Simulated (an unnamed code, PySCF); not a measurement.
Gas-phase reaction (SMILES): CCS → [CH2]C + [SH] (HS); the C-S bond at the site shown breaks (other sites are not compared here).

Geometries: B3LYP-D3(BJ)/def2-TZVP minima from the unnamed code, one conformer each, not searched for the lowest. Correlated levels leave the core frozen unless marked. Open shells are spin-unrestricted. No spin-orbit coupling. Non-relativistic. CBS(X,Y): correlation extrapolated as X^-3; Hartree-Fock from the larger set. [CCSD(T)-MP2]/basis is that difference in the basis named. Thermal terms are rigid-rotor harmonic-oscillator values from B3LYP-D3(BJ) frequencies (PySCF) at 298.15 K and 1 atm. 1 Eh = 627.5095 kcal/mol.

```
species    E, RI-MP2/CBS(aug-cc-pV(T+d)Z,aug-cc-pV(Q+d)Z)+[CCSD(T)-MP2]/aug-cc-pV(T+d)Z (unnamed code) (Eh)  E, PBE0-D4/def2-TZVPD (unnamed code + dftd4) (Eh)  H - E (Eh)
---------  ------------------------------------------------------------------------------------------  -------------------------------------------  ----------
CCS                                                                                        -477.48663                                   -477.82028     0.08031
[CH2]C                                                                                      -79.04414                                    -79.08450     0.06403
[SH] (HS)                                                                                  -398.31677                                   -398.61351     0.00936
```

### Question
Work out ΔE and ΔH at 298.15 K at the first level, then ΔH at the second.

### Answer

1. ΔE = [(-79.04414) + (-398.31677)] - [(-477.48663)] = 0.12572 Eh = 78.9 kcal/mol at RI-MP2/CBS(aug-cc-pV(T+d)Z,aug-cc-pV(Q+d)Z)+[CCSD(T)-MP2]/aug-cc-pV(T+d)Z.
2. The terms H - E add up to -0.00692 Eh, so ΔH = (0.12572 + (-0.00692))×627.5095 = 74.5 kcal/mol.
3. At PBE0-D4/def2-TZVPD the same steps give ΔE = 76.7 and ΔH = 72.4 kcal/mol, a shift of -2.1 from the first level.
4. Tabulated enthalpies of formation (CCS -11.1 kcal/mol, G2/97 table; [CH2]C 28.9 kcal/mol, G2/97 table; [SH] (HS) 34.2 kcal/mol, G2/97 table) give ΔH = 74.2, so the errors are +0.3 and -1.8 kcal/mol; the tables hold anharmonic motion, scalar relativity, spin-orbit effects, and any other conformers, which both levels lack, and core correlation, which the frozen-core level lacks. G2/97 and CRC values are older and not checked against later work.
